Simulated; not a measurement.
# One shape, several levels: BN (SMILES B#N)

We compute a comparison of 3 runs (RPA@PBE/3-21G, UBCCD(T)/6-31G, UCCSD(T)/3-21G) of BN. 

The calculation is run with an electronic-structure code.

66 further runs of the same task are left out: 66 set aside as unsound or not needed.

## (1) The molecule

BN: 2 atoms, total charge 0, spin state triplet. SMILES: `B#N`. The N2–B1 distance was set to 1.903 Å, away from the relaxed value.

Bond lengths: B1–N2 1.903 Å.

## (2) The energy at RPA@PBE/3-21G (run 1)

Input file in.yaml:

```yaml
crystal:
  periodic: [false, false, false]
  atoms:
    - {symbol: B, position_ang: [0.000000, 0.000000, -0.634170]}
    - {symbol: N, position_ang: [0.000000, 0.000000, 1.268430]}
basis:
  gaussian:
    orbitals: 3-21G.json
magnetization:
  spin_polarized: true
  initial_magnetization: 2
correlation:
  method: rpa
  frozen_orbitals: {B: 1, "N": 1}
accuracy: high
hamiltonian:
  xc: {name: PBE}
```

The basis set 3-21G is read from a file made from the Basis Set Exchange's data (not shown).

Command:

```bash
$ dft run in.yaml --threads 1 --pin off --max-ram 2610MiB --events-out events.jsonl --progress --plain --runs-dir runs
```

Log:

```text
Warning: RAYON_NUM_THREADS=1 ignored (pool sized by the plan → 1); use --threads N
Functional definition: PBE
  name "PBE"
  parameter kappa = 0.804
  parameter beta = 0.06672455060314922
  exchange = pbe_x(kappa = kappa, mu = beta*pi^2/3)
  correlation = pbe_c(beta = beta)
385 factors; integrals over basis functions are off by at most 7.5e-9 eV
mean field evaluation 1: about -2139.3688 eV, gradient 2.6e1 eV
mean field evaluation 2: about -2139.3679 eV, gradient 2.6e1 eV
mean field evaluation 4: about -2143.4575 eV, gradient 3.1e0 eV
mean field evaluation 8: about -2143.5507 eV, gradient 2.3e-1 eV
mean field evaluation 16: about -2143.5503 eV, gradient 5.0e-4 eV
mean field evaluation 32: about -2143.8250 eV, gradient 8.8e-8 eV
mean field evaluation 64: about -2143.8229 eV, gradient 8.1e-2 eV
mean field evaluation 96: about -2143.8146 eV, gradient 2.0e-1 eV
mean field evaluation 128: about -2143.8248 eV, gradient 2.5e-2 eV
mean field evaluation 160: about -2120.6246 eV, gradient 2.6e1 eV
mean field -2143.82504643 eV, -78.7841173197 hartree, gradient 7.8e-9 eV, S^2 2.008549; 9 other end points of the search recorded, 0 dependent functions left out
2 core orbitals not correlated: weight in the atoms' cores, before any rotation towards them, 1.000 or more for the frozen orbitals, at most 0.000 for the correlated occupied ones
reference -2135.36870189 eV, -78.4733523894 hartree; 5, 3 occupied and 11, 13 virtual orbitals, 385 factors
Total energy: -2141.63338373 eV, -78.7035752010 hartree
```

It took 1.5 s on 1 thread of AMD EPYC 9R45 (Zen 5), shared host.

## (3) The energy at UBCCD(T)/6-31G (run 2)

Input file run.yaml:

```yaml
crystal:
  periodic: [false, false, false]
  atoms:
    - {symbol: B, position_ang: [0.000000, 0.000000, -0.634170]}
    - {symbol: "N", position_ang: [0.000000, 0.000000, 1.268430]}
basis:
  gaussian: {orbitals: 6-31G}
magnetization: {spin_polarized: true, initial_magnetization: 2}
total_charge: 0
accuracy: high
scf: {omitted_lower_state_checks: [cluster_reference, increment]}
correlation: {method: bccd_t, frozen_orbitals: {B: 1, "N": 1}}
```

Command:

```bash
$ dft run run.yaml --threads 1 --pin off --max-ram 2610MiB --events-out events.jsonl --progress --plain --runs-dir runs
```

Log:

```text
Warning: RAYON_NUM_THREADS=1 ignored (pool sized by the plan → 1); use --threads N
[... 19 lines left out ...]
2 core orbitals not correlated: weight in the atoms' cores, before any rotation towards them, 1.000 or more for the frozen orbitals, at most 0.000 for the correlated occupied ones
[... 51 lines left out ...]
Total energy: -2150.71620486 eV, -79.0373627209 hartree
Checks for a lower state left out: cluster_reference, increment
```

Wall time 0.42 s (1 thread of AMD EPYC 9R45 (Zen 5), shared host).

## (4) The energy at UCCSD(T)/3-21G (run 3)

Input file in.yaml:

```yaml
crystal:
  periodic: [false, false, false]
  atoms:
    - symbol: B
      position_ang: [0.000000, 0.000000, -0.634170]
    - symbol: "N"
      position_ang: [0.000000, 0.000000, 1.268430]
basis:
  gaussian: {orbitals: 3-21G.json}
magnetization: {spin_polarized: true, initial_magnetization: 2}
correlation: {method: ccsd_t, frozen_orbitals: {B: 1, "N": 1}}
accuracy: high
scf: {omitted_lower_state_checks: [cluster_reference, increment]}
```

The basis set 3-21G is read from a file made from the Basis Set Exchange's data (not shown).

Command:

```bash
$ dft run in.yaml --threads 1 --pin off --max-ram 2610MiB --events-out events.jsonl --progress --plain --runs-dir runs
```

Log:

```text
Warning: RAYON_NUM_THREADS=1 ignored (pool sized by the plan → 1); use --threads N
[... 18 lines left out ...]
2 core orbitals not correlated: weight in the atoms' cores, before any rotation towards them, 1.000 or more for the frozen orbitals, at most 0.000 for the correlated occupied ones
[... 51 lines left out ...]
Total energy: -2139.46870871 eV, -78.6240248611 hartree
Checks for a lower state left out: cluster_reference, increment
```

Wall time 0.3 s (1 thread of AMD EPYC 9R45 (Zen 5), shared host).

## (5) Overview of the runs

| run | level | energy (Eh) | correlation energy (mEh) | ⟨S²⟩ | wall time |
| --- | --- | --- | --- | --- | --- |
| 1 | RPA@PBE/3-21G | -78.703575 | -230.2 | 2.009 | 1.5 s |
| 2 | UBCCD(T)/6-31G | -79.037363 | -125.2 | 2.435 | 0.42 s |
| 3 | UCCSD(T)/3-21G | -78.624025 | -120.2 | 2.416 | 0.3 s |

## (6) What came out

| quantity | value |
| --- | --- |
| run 3: total energy | -78.62402 Eh |
| run 3: correlation energy (2 core orbitals frozen) | -120.2 mEh |
| run 3: (T) correction | -3.04 mEh |
| run 3: ⟨S²⟩ of the reference determinant | 2.416 |
| run 3: T1 diagnostic | 0.116 |

In words: Spin contamination of the reference: run 2 ⟨S²⟩ = 2.44, run 3 ⟨S²⟩ = 2.42. All runs together took 2.3 s, the longest 1.5 s.
